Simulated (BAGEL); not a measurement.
# C6H10 (SMILES CC1CC=CC1) at HF/STO-3G (density fitting with cc-pvqz-jkfit)

What is the vertical ionisation energy of C6H10 at HF/STO-3G (density fitting with cc-pvqz-jkfit)? 

The calculation is run with BAGEL 1.2.2.

2 further runs of the same task are left out: 2 set aside as unsound or not needed. Runs told in other sessions of the task aren't counted.

## Step 1: The molecule

C6H10 has 16 atoms, charge 0, and is taken as a singlet. SMILES: `CC1CC=CC1`. The shape is that of a PBE0-D4/def2-TZVP optimisation. This is one conformer, not always the lowest.

Bond lengths: C1–C2 1.515 Å, C2–C3 1.540 Å, C3–C4 1.500 Å, C4–C5 1.328 Å, C2–C6 1.540 Å, C5–C6 1.500 Å, C1–H7 1.093 Å, C1–H8 1.094 Å, C1–H9 1.093 Å, C2–H10 1.096 Å, C3–H11 1.094 Å, C3–H12 1.099 Å, C4–H13 1.084 Å, C5–H14 1.084 Å, C6–H15 1.099 Å, C6–H16 1.094 Å. Some angles: C1–C2–C3 114.5°, C1–C2–C6 114.5°, C3–C2–C6 104.6°, C2–C3–C4 103.3°, C3–C4–C5 111.7°, C4–C5–C6 111.7°, C2–C6–C5 103.3°, C1–C2–H10 108.7°, C3–C2–H10 107.0°, C6–C2–H10 107.0°.

## Step 2: The energy at HF/STO-3G (density fitting with cc-pvqz-jkfit)

Input file job.json:

```json
{ "bagel": [

{
  "title": "molecule",
  "basis": "sto-3g",
  "df_basis": "cc-pvqz-jkfit",
  "angstrom": true,
  "geometry": [
    { "atom": "C", "xyz": [      -0.353250,      -0.602090,       1.797590 ] },
    { "atom": "C", "xyz": [       0.222360,       0.136710,       0.606370 ] },
    { "atom": "C", "xyz": [       0.903560,      -0.766630,      -0.438180 ] },
    { "atom": "C", "xyz": [       0.656110,      -0.047370,      -1.730800 ] },
    { "atom": "C", "xyz": [      -0.276270,       0.889700,      -1.600170 ] },
    { "atom": "C", "xyz": [      -0.806460,       0.952040,      -0.198580 ] },
    { "atom": "H", "xyz": [       0.419980,      -1.158550,       2.333980 ] },
    { "atom": "H", "xyz": [      -1.117170,      -1.317470,       1.478020 ] },
    { "atom": "H", "xyz": [      -0.818730,       0.086610,       2.507700 ] },
    { "atom": "H", "xyz": [       0.981470,       0.842240,       0.963270 ] },
    { "atom": "H", "xyz": [       1.965030,      -0.923220,      -0.224410 ] },
    { "atom": "H", "xyz": [       0.442580,      -1.764310,      -0.461850 ] },
    { "atom": "H", "xyz": [       1.153400,      -0.304480,      -2.659100 ] },
    { "atom": "H", "xyz": [      -0.651700,       1.509830,      -2.406160 ] },
    { "atom": "H", "xyz": [      -1.804500,       0.494160,      -0.146990 ] },
    { "atom": "H", "xyz": [      -0.916430,       1.972840,       0.179310 ] }
  ]
},

{
  "title": "hf"
},

{
  "title": "print",
  "file": "orbitals.molden",
  "orbitals": true
}

]}
```

The run is started by

```
$ BAGEL_NUM_THREADS=1 BAGEL job.json > job.out
```

Output:

```text
* using 1 threads per process

  ===============================================================
  ===============================================================

  *** Geometry ***

  { "atom" : "C", "xyz" : [     -0.667546,     -1.137785,      3.396953 ] },
  { "atom" : "C", "xyz" : [      0.420200,      0.258344,      1.145873 ] },
  { "atom" : "C", "xyz" : [      1.707481,     -1.448721,     -0.828040 ] },
  { "atom" : "C", "xyz" : [      1.239868,     -0.089516,     -3.270738 ] },
  { "atom" : "C", "xyz" : [     -0.522075,      1.681289,     -3.023883 ] },
  { "atom" : "C", "xyz" : [     -1.523989,      1.799095,     -0.375262 ] },
  { "atom" : "H", "xyz" : [      0.793647,     -2.189342,      4.410583 ] },
  { "atom" : "H", "xyz" : [     -2.111145,     -2.489657,      2.793053 ] },
  { "atom" : "H", "xyz" : [     -1.547175,      0.163669,      4.738866 ] },
  { "atom" : "H", "xyz" : [      1.854710,      1.591603,      1.820316 ] },
  { "atom" : "H", "xyz" : [      3.713369,     -1.744633,     -0.424073 ] },
  { "atom" : "H", "xyz" : [      0.836355,     -3.334063,     -0.872770 ] },
  { "atom" : "H", "xyz" : [      2.179610,     -0.575384,     -5.024971 ] },
  { "atom" : "H", "xyz" : [     -1.231535,      2.853165,     -4.546983 ] },
  { "atom" : "H", "xyz" : [     -3.410011,      0.933827,     -0.277771 ] },
  { "atom" : "H", "xyz" : [     -1.731802,      3.728127,      0.338847 ] },

  Number of auxiliary basis functions:     1146

  Since a DF basis is specified, we compute 2- and 3-index integrals:
    o Being stored without compression. Storage requirement is 0.015 GB

  Number of basis functions:       40
  Number of electrons      :       46

    * METHOD: MOLECULE                             1.64

  *** RHF ***

  === Nuclear Repulsion ===
   236.0831866342

      * DIIS with orbital gradients will be used.

  === RHF iteration (sto-3g) ===
      0       -230.21164065          0.00684815           0.12
      1       -230.24871982          0.00176599           0.12
      2       -230.25112518          0.00031721           0.12
      3       -230.25118642          0.00001504           0.12
      4       -230.25118657          0.00000281           0.12
      5       -230.25118658          0.00000050           0.12
      6       -230.25118658          0.00000014           0.12
      7       -230.25118658          0.00000002           0.12
      8       -230.25118658          0.00000001           0.12
    * SCF iteration converged.

    * Permanent dipole moment:
           (    0.009131,     0.015803,    -0.048207) a.u.

    * METHOD: HF                                   1.32

    * METHOD: PRINT                                0.00

  ===============================================================
```

Run time: 3.3 s. Hardware: 1 thread of Arm Neoverse V2, shared host; peak memory 0.13 GiB.

## Step 3: The doublet cation, same level

Input file hf.json:

```json
{ "bagel" : [

{
  "title" : "molecule",
  "basis" : "sto-3g",
  "df_basis" : "cc-pvqz-jkfit",
  "angstrom" : true,
  "geometry" : [
    { "atom" : "C", "xyz" : [   -0.353250,   -0.602090,    1.797590 ] },
    { "atom" : "C", "xyz" : [    0.222360,    0.136710,    0.606370 ] },
    { "atom" : "C", "xyz" : [    0.903560,   -0.766630,   -0.438180 ] },
    { "atom" : "C", "xyz" : [    0.656110,   -0.047370,   -1.730800 ] },
    { "atom" : "C", "xyz" : [   -0.276270,    0.889700,   -1.600170 ] },
    { "atom" : "C", "xyz" : [   -0.806460,    0.952040,   -0.198580 ] },
    { "atom" : "H", "xyz" : [    0.419980,   -1.158550,    2.333980 ] },
    { "atom" : "H", "xyz" : [   -1.117170,   -1.317470,    1.478020 ] },
    { "atom" : "H", "xyz" : [   -0.818730,    0.086610,    2.507700 ] },
    { "atom" : "H", "xyz" : [    0.981470,    0.842240,    0.963270 ] },
    { "atom" : "H", "xyz" : [    1.965030,   -0.923220,   -0.224410 ] },
    { "atom" : "H", "xyz" : [    0.442580,   -1.764310,   -0.461850 ] },
    { "atom" : "H", "xyz" : [    1.153400,   -0.304480,   -2.659100 ] },
    { "atom" : "H", "xyz" : [   -0.651700,    1.509830,   -2.406160 ] },
    { "atom" : "H", "xyz" : [   -1.804500,    0.494160,   -0.146990 ] },
    { "atom" : "H", "xyz" : [   -0.916430,    1.972840,    0.179310 ] }
  ]
},
{
  "title" : "uhf",
  "charge" : 1,
  "nopen" : 1
},
{
  "title" : "print",
  "file" : "orbitals.molden",
  "orbitals" : true
}

]}
```

The run is started by

```
$ BAGEL_NUM_THREADS=1 BAGEL hf.json > hf.out
```

Output:

```text
* using 1 threads per process

  ===============================================================
  ===============================================================

  *** Geometry ***

  { "atom" : "C", "xyz" : [     -0.667546,     -1.137785,      3.396953 ] },
  { "atom" : "C", "xyz" : [      0.420200,      0.258344,      1.145873 ] },
  { "atom" : "C", "xyz" : [      1.707481,     -1.448721,     -0.828040 ] },
  { "atom" : "C", "xyz" : [      1.239868,     -0.089516,     -3.270738 ] },
  { "atom" : "C", "xyz" : [     -0.522075,      1.681289,     -3.023883 ] },
  { "atom" : "C", "xyz" : [     -1.523989,      1.799095,     -0.375262 ] },
  { "atom" : "H", "xyz" : [      0.793647,     -2.189342,      4.410583 ] },
  { "atom" : "H", "xyz" : [     -2.111145,     -2.489657,      2.793053 ] },
  { "atom" : "H", "xyz" : [     -1.547175,      0.163669,      4.738866 ] },
  { "atom" : "H", "xyz" : [      1.854710,      1.591603,      1.820316 ] },
  { "atom" : "H", "xyz" : [      3.713369,     -1.744633,     -0.424073 ] },
  { "atom" : "H", "xyz" : [      0.836355,     -3.334063,     -0.872770 ] },
  { "atom" : "H", "xyz" : [      2.179610,     -0.575384,     -5.024971 ] },
  { "atom" : "H", "xyz" : [     -1.231535,      2.853165,     -4.546983 ] },
  { "atom" : "H", "xyz" : [     -3.410011,      0.933827,     -0.277771 ] },
  { "atom" : "H", "xyz" : [     -1.731802,      3.728127,      0.338847 ] },

  Number of auxiliary basis functions:     1146

  Since a DF basis is specified, we compute 2- and 3-index integrals:
    o Being stored without compression. Storage requirement is 0.015 GB

  Number of basis functions:       40
  Number of electrons      :       46

    * METHOD: MOLECULE                             1.58

  *** Open-shell HF ***

  === Nuclear Repulsion ===
   236.0831866342

      * DIIS with orbital gradients will be used.

  === UHF iteration (sto-3g) ===
      0       -229.92340129          0.02115938           0.22
      1       -230.00219683          0.00478966           0.23
      2       -230.00756975          0.00170734           0.22
      3       -230.00861176          0.00068514           0.21
      4       -230.00887919          0.00024324           0.22
      5       -230.00892711          0.00004244           0.21
      6       -230.00892917          0.00001884           0.20
      7       -230.00892975          0.00000973           0.22
      8       -230.00892992          0.00000257           0.23
      9       -230.00892993          0.00000088           0.22
     10       -230.00892993          0.00000039           0.21
     11       -230.00892993          0.00000020           0.23
     12       -230.00892993          0.00000005           0.22
     13       -230.00892993          0.00000002           0.23
     14       -230.00892993          0.00000001           0.23
    * SCF iteration converged.

    * S^2 (UHF) is 0.7552

    * Permanent dipole moment:
           (   -0.159887,    -0.416801,     1.848657) a.u.

    * METHOD: UHF                                  3.49

    * METHOD: PRINT                                0.00

  ===============================================================
```

It took 5.4 s on 1 thread of Arm Neoverse V2, shared host; peak memory 0.13 GiB.

## Step 4: Results

Level: HF/STO-3G (density fitting with cc-pvqz-jkfit).

| quantity | value |
| --- | --- |
| singlet C6H10: total energy | -230.25119 Eh |
| singlet C6H10: dipole moment | 0.13 D |
| singlet C6H10: HOMO energy | -7.79 eV |
| singlet C6H10: LUMO energy | 8.84 eV |
| singlet C6H10: HOMO–LUMO gap | 16.62 eV |
| doublet cation: total energy | -230.00893 Eh |
| doublet cation: ⟨S²⟩ | 0.755 |
| vertical ionisation energy (to the doublet cation) | 6.592 eV |

**Reading.** The vertical ionisation energy comes to 6.59 eV (152 kcal/mol). The negative HOMO energy of the first species, 7.79 eV, lies 1.19 eV above that difference. In a minimal basis such a difference can be off by several eV, whatever the method.
